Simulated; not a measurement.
# Relaxing curium (dhcp)

All numbers below come from an electronic-structure code, DFT, PBEsol, plane waves (420 eV) with PAW, scalar-relativistic. The PAW files were generated under PBE, with cores re-solved for the functional.

k-point mesh 10×10×3, Fermi-Dirac smearing 0.05 eV, starting moments 7.00 ×2, -7.00 ×2 μB. The volume is held at 103.0 % of the element's usual volume; shape and atoms relax.

Starting structure:

```cif
data_structure
_symmetry_space_group_name_H-M 'P 1'
_symmetry_Int_Tables_number 1
_cell_length_a 3.5223
_cell_length_b 3.5223
_cell_length_c 11.5038
_cell_angle_alpha 90.000
_cell_angle_beta 90.000
_cell_angle_gamma 120.000
_cell_volume 123.60
loop_
_atom_site_label
_atom_site_type_symbol
_atom_site_fract_x
_atom_site_fract_y
_atom_site_fract_z
_atom_site_occupancy
Cm1 Cm 0.00000 0.00000 0.00000 1
Cm2 Cm 0.00000 0.00000 0.50000 1
Cm3 Cm 0.33333 0.66667 0.25000 1
Cm4 Cm 0.66667 0.33333 0.75000 1
```

Task: What cell and pressure does it end with?

Result: P6_3/mmc (spin ignored) with a = 3.560 Å, c = 11.258 Å (c/a = 3.162), at -4.0 GPa.

Task: How much energy does the relaxation gain?

Result: 4.4 meV per atom.

Task: Which magnetic state does it end in?

Result: ferrimagnetic, largest moment 6.95 μB in the atomic sphere; moments 6.95 ×2, -6.91 ×2 μB.

The f occupation was not exhaustively searched.

The PBEsol relaxation behind this (4 atoms in its input) took 13 s of wall time on 4 threads (processor not recorded). The program was a development build.
